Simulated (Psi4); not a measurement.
# BSiH5 (boranylsilane): CAM-B3LYP/def2-TZVP

Aim: the vertical singlet–triplet gap of BSiH5 (boranylsilane) at CAM-B3LYP/def2-TZVP, from 2 runs. 

The calculation is run with Psi4 1.11.

1 further run of the same task is left out (set aside as unsound or not needed).

## 1. Starting point

BSiH5 has 7 atoms, charge 0, and is taken as a singlet. As SMILES, `B[SiH3]`. Geometry: relaxed at PBE0-D4/def2-TZVP.

Bond lengths: B1–Si2 2.010 Å, B1–H3 1.196 Å, B1–H4 1.195 Å, Si2–H5 1.492 Å, Si2–H6 1.492 Å, Si2–H7 1.487 Å. Angles: B1–Si2–H5 108.8°, B1–Si2–H6 108.8°, B1–Si2–H7 115.1°, Si2–B1–H3 118.9°, Si2–B1–H4 123.6°, H5–Si2–H6 107.3°, H5–Si2–H7 108.3°, H6–Si2–H7 108.3°, H3–B1–H4 117.5°.

## 2. Energy and forces at CAM-B3LYP/def2-TZVP

The input, bh5si.json:

```json
{
 "schema_name": "qcschema_input",
 "schema_version": 1,
 "molecule": {
  "schema_name": "qcschema_molecule",
  "schema_version": 2,
  "symbols": ["B", "Si", "H", "H", "H", "H", "H"],
  "geometry": [-0.08163617, -2.24688436, 0.38607105, 0.1683746, 1.48400193, -0.28062433, -2.12783162, -3.19477099, 0.54820955, 1.71284776, -3.59520395, 0.63381414, -1.16407129, 2.06622654, -2.69701713, -1.17843321, 2.86614761, 1.77558667, 2.78640117, 2.49217081, -0.45258941],
  "molecular_charge": 0,
  "molecular_multiplicity": 1,
  "fix_symmetry": "c1",
  "fix_com": true,
  "fix_orientation": true
 },
 "driver": "gradient",
 "model": {
  "method": "cam-b3lyp",
  "basis": "def2-TZVP"
 },
 "keywords": {
  "puream": true,
  "e_convergence": 1e-09,
  "d_convergence": 1e-08,
  "scf_type": "pk",
  "dft_radial_points": 99,
  "dft_spherical_points": 590,
  "scf_properties": ["WIBERG_LOWDIN_INDICES", "LOWDIN_CHARGES", "QUADRUPOLE"]
 }
}
```

On the command line:

```bash
$ psi4 --qcschema bh5si.json -n 1 --memory 2200MB
```

stdout:

```text
[...]
  Running in c1 symmetry.
[...]
  Nuclear repulsion =   47.564448940982651
[...]
  Multiplicity = 1
[...]
  Nalpha       = 12
  Nbeta        = 12
[...]
    Number of basis functions: 98
[...]
   @RKS iter   1:  -317.23474758386226   -6.70081e-01   3.55903e-03 DIIS/ADIIS
[...]
   @RKS iter  10:  -317.29315198570623   -1.64846e-12   1.85692e-09 DIIS
[...]
    Orbital Energies [Eh]
    ---------------------
    Doubly Occupied:
       1A    -66.168429     2A     -6.842578     3A     -5.335159
       4A     -3.693466     5A     -3.693247     6A     -3.692253
       7A     -0.637464     8A     -0.554797     9A     -0.438168
      10A     -0.411554    11A     -0.396208    12A     -0.361821
[...]
  @RKS Final Energy:  -317.29315198570623
   => Energetics <=
    Nuclear Repulsion Energy =             47.5644489409826505
    One-Electron Energy =                -531.5351039614198498
    Two-Electron Energy =                 186.6454484621654331
    DFT Exchange-Correlation Energy =     -19.9679454274344650
    Empirical Dispersion Energy =           0.0000000000000000
    VV10 Nonlocal Energy =                  0.0000000000000000
    Total Energy =                       -317.2931519857062881
[...]
 Multipole Moments:
 ------------------------------------------------------------------------------------
     Multipole            Electronic (a.u.)      Nuclear  (a.u.)        Total (a.u.)
 ------------------------------------------------------------------------------------
 L = 1.  Multiply by 2.5417464519 to convert [e a0] to [Debye]
 Dipole X            :         -1.9640392            1.9779764            0.0139372
 Dipole Y            :        -10.3285075           10.1761752           -0.1523322
 Dipole Z            :          2.2177500           -2.1903815            0.0273684
 Magnitude           :                                                    0.1553975
 L = 2.  Multiply by 1.3450342976 to convert [e a0^2] to [Debye ang]
 Quadrupole XX       :        -36.3750376           18.3995355          -17.9755020
 Quadrupole XY       :         -6.3163298            6.2165772           -0.0997526
[...]
  -Total Gradient:
     Atom            X                  Y                   Z
    ------   -----------------  -----------------  -----------------
       1       -0.000012620665     0.001187566391    -0.000206671303
       2        0.000853021170    -0.001999160582     0.000391127198
       3       -0.002291798498    -0.000861181172     0.000143432089
       4        0.002010498307    -0.001278315231     0.000234026447
       5       -0.001483762812     0.000558065079    -0.002301674052
       6       -0.001481895041     0.001300515408     0.001929518466
       7        0.002406571277     0.001092721791    -0.000189796904
[...]
```

The result, in JSON:

```text
{
 "driver": "gradient",
 "model": {
  "method": "cam-b3lyp",
  "basis": "def2-TZVP"
 },
 "success": true,
 "return_result": [-1.2620665448371399e-05, 0.0011875663913279225, -0.0002066713032319728, 0.0008530211704645746, -0.001999160582199108, 0.00039112719849012257, -0.002291798497623093, -0.0008611811718861537, 0.0001434320893045956, 0.0020104983074558658, -0.0012783152307330459, 0.00023402644707035646, -0.0014837628123980859, 0.0005580650791185866, -0.0023016740519454654, -0.0014818950413149415, 0.0013005154078210499, 0.00192951846550532, 0.002406571276541883, 0.0010927217909948994, -0.0001897969039982121],
 "properties": {
  "calcinfo_nbasis": 98,
  "calcinfo_nmo": 98,
  "calcinfo_nalpha": 12,
  "calcinfo_nbeta": 12,
  "calcinfo_natom": 7,
  "nuclear_repulsion_energy": 47.56444894098265,
  "return_energy": -317.29315198570623,
  "return_gradient": [-1.2620665448371399e-05, 0.0011875663913279225, -0.0002066713032319728, 0.0008530211704645746, -0.001999160582199108, 0.00039112719849012257, -0.002291798497623093, -0.0008611811718861537, 0.0001434320893045956, 0.0020104983074558658, -0.0012783152307330459, 0.00023402644707035646, -0.0014837628123980859, 0.0005580650791185866, -0.0023016740519454654, -0.0014818950413149415, 0.0013005154078210499, 0.00192951846550532, 0.002406571276541883, 0.0010927217909948994, -0.0001897969039982121],
  "scf_one_electron_energy": -531.5351039614198,
  "scf_two_electron_energy": 186.64544846216543,
  "scf_xc_energy": -19.967945427434465,
  "scf_dipole_moment": [0.013937161485150673, -0.15233223381222416, 0.027368446774042265],
  "scf_total_energy": -317.29315198570623,
  "scf_total_gradient": [-1.2620665448371399e-05, 0.0011875663913279225, -0.0002066713032319728, 0.0008530211704645746, -0.001999160582199108, 0.00039112719849012257, -0.002291798497623093, -0.0008611811718861537, 0.0001434320893045956, 0.0020104983074558658, -0.0012783152307330459, 0.00023402644707035646, -0.0014837628123980859, 0.0005580650791185866, -0.0023016740519454654, -0.0014818950413149415, 0.0013005154078210499, 0.00192951846550532, 0.002406571276541883, 0.0010927217909948994, -0.0001897969039982121],
  "scf_iterations": 10
 }
}
```

Run time: 28 s. Hardware: 1 thread of AMD EPYC 7R43 (Zen 3), shared host; peak memory 0.98 GiB.

## 3. The triplet at the same level

The input, job.json:

```json
{
 "schema_name": "qcschema_input",
 "schema_version": 1,
 "molecule": {
  "schema_name": "qcschema_molecule",
  "schema_version": 2,
  "symbols": ["B", "Si", "H", "H", "H", "H", "H"],
  "geometry": [-0.08163617, -2.24688436, 0.38607105, 0.1683746, 1.48400193, -0.28062433, -2.12783162, -3.19477099, 0.54820955, 1.71284776, -3.59520395, 0.63381414, -1.16407129, 2.06622654, -2.69701713, -1.17843321, 2.86614761, 1.77558667, 2.78640117, 2.49217081, -0.45258941],
  "molecular_charge": 0,
  "molecular_multiplicity": 3,
  "fix_symmetry": "c1"
 },
 "driver": "gradient",
 "model": {
  "method": "cam-b3lyp",
  "basis": "def2-TZVP"
 },
 "keywords": {
  "reference": "uks",
  "puream": true,
  "e_convergence": 1e-09,
  "d_convergence": 1e-08,
  "scf_type": "pk",
  "dft_radial_points": 99,
  "dft_spherical_points": 590,
  "maxiter": 100,
  "scf_properties": ["LOWDIN_CHARGES", "DIPOLE", "MULLIKEN_CHARGES"]
 }
}
```

On the command line:

```bash
$ psi4 --qcschema job.json -n 1 --memory 2200MB
```

stdout, shortened:

```text
[...]
  Running in c1 symmetry.
[...]
  Nuclear repulsion =   47.564448940982651
[...]
  Multiplicity = 3
[...]
  Nalpha       = 13
  Nbeta        = 11
[...]
    Number of basis functions: 98
[...]
   @UKS iter   1:  -317.08113848212554   -5.16472e-01   3.81913e-03 ADIIS/DIIS
[...]
   @UKS iter  14:  -317.16420523967224   -2.66027e-11   9.10970e-09 DIIS
[...]
   @S^2 Observed:                2.004788702E+00
[...]
  @UKS Final Energy:  -317.16420523967224
   => Energetics <=
    Nuclear Repulsion Energy =             47.5644489409826505
    One-Electron Energy =                -530.6900575427213198
    Two-Electron Energy =                 185.8994569950803282
    DFT Exchange-Correlation Energy =     -19.9380536330138476
    Empirical Dispersion Energy =           0.0000000000000000
    VV10 Nonlocal Energy =                  0.0000000000000000
    Total Energy =                       -317.1642052396722420
[...]
 Multipole Moments:
[...]
  Mulliken Charges: (a.u.)
   Center  Symbol    Alpha    Beta     Spin     Total
       1     B     3.30113  1.99642  1.30471 -0.29754
       2    SI     7.11425  6.66168  0.45257  0.22408
       3     H     0.49538  0.45776  0.03762  0.04686
       4     H     0.49224  0.45778  0.03446  0.04998
       5     H     0.54037  0.46785  0.07251 -0.00822
       6     H     0.54038  0.46783  0.07254 -0.00821
       7     H     0.51626  0.49068  0.02558 -0.00694
   Total alpha = 13.00000, Total beta = 11.00000, Total charge = -0.00000
  Lowdin Charges: (a.u.)
[...]
  -Total Gradient:
     Atom            X                  Y                   Z
    ------   -----------------  -----------------  -----------------
       1        0.001711454825     0.051453427198    -0.009197646365
       2        0.003260930943    -0.028547797187     0.005148227735
       3        0.009960274449    -0.022036856906     0.003979097096
       4       -0.014515807897    -0.019441273722     0.003426348978
       5       -0.000601002730     0.004357774320    -0.001926080842
       6       -0.000593228003     0.004732574423     0.000266300167
       7        0.000777440705     0.009482313131    -0.001696275782
[...]
```

The result, in JSON:

```text
{
 "driver": "gradient",
 "model": {
  "method": "cam-b3lyp",
  "basis": "def2-TZVP"
 },
 "success": true,
 "return_result": [0.0017114548247420189, 0.05145342719841298, -0.009197646365478162, 0.0032609309430870204, -0.02854779718722525, 0.005148227734882469, 0.00996027444921134, -0.022036856905628087, 0.003979097095702051, -0.014515807896728405, -0.0194412737220864, 0.003426348977677837, -0.0006010027295085124, 0.004357774319531365, -0.001926080841821734, -0.0005932280033240644, 0.004732574422612004, 0.0002663001666432935, 0.0007774407053809523, 0.009482313131349299, -0.0016962757817709506],
 "properties": {
  "calcinfo_nbasis": 98,
  "calcinfo_nmo": 98,
  "calcinfo_nalpha": 13,
  "calcinfo_nbeta": 11,
  "calcinfo_natom": 7,
  "nuclear_repulsion_energy": 47.56444894098265,
  "return_energy": -317.16420523967224,
  "return_gradient": [0.0017114548247420189, 0.05145342719841298, -0.009197646365478162, 0.0032609309430870204, -0.02854779718722525, 0.005148227734882469, 0.00996027444921134, -0.022036856905628087, 0.003979097095702051, -0.014515807896728405, -0.0194412737220864, 0.003426348977677837, -0.0006010027295085124, 0.004357774319531365, -0.001926080841821734, -0.0005932280033240644, 0.004732574422612004, 0.0002663001666432935, 0.0007774407053809523, 0.009482313131349299, -0.0016962757817709506],
  "scf_one_electron_energy": -530.6900575427213,
  "scf_two_electron_energy": 185.89945699508033,
  "scf_xc_energy": -19.938053633013848,
  "scf_dipole_moment": [0.06264573689578493, 0.6830394064291845, -0.12194281723796258],
  "scf_total_energy": -317.16420523967224,
  "scf_total_gradient": [0.0017114548247420189, 0.05145342719841298, -0.009197646365478162, 0.0032609309430870204, -0.02854779718722525, 0.005148227734882469, 0.00996027444921134, -0.022036856905628087, 0.003979097095702051, -0.014515807896728405, -0.0194412737220864, 0.003426348977677837, -0.0006010027295085124, 0.004357774319531365, -0.001926080841821734, -0.0005932280033240644, 0.004732574422612004, 0.0002663001666432935, 0.0007774407053809523, 0.009482313131349299, -0.0016962757817709506],
  "scf_iterations": 14
 }
}
```

It took 47 s on 1 thread of AMD EPYC 7R43 (Zen 3), shared host; peak memory 0.98 GiB.

## 4. Outcome

Level: CAM-B3LYP/def2-TZVP.

```
                                        quantity          value
                           singlet: total energy  -317.29315 Eh
                          singlet: dipole moment         0.39 D
                            singlet: HOMO energy       -9.85 eV
                            singlet: LUMO energy       -1.35 eV
                          singlet: HOMO–LUMO gap        8.50 eV
               singlet: largest force on an atom     0.144 eV/Å
                           triplet: total energy  -317.16421 Eh
                          triplet: dipole moment         1.77 D
     triplet: HOMO energy (highest over α and β)       -6.37 eV
      triplet: LUMO energy (lowest over α and β)       -4.85 eV
                                   triplet: ⟨S²⟩          2.005
               triplet: largest force on an atom     2.689 eV/Å
vertical energy of the triplet above the singlet       3.509 eV
```

At this shape the triplet lies 3.51 eV (339 kJ/mol) above the singlet. Mulliken charges (triplet) run from -0.30 on B1 to +0.22 on Si2.
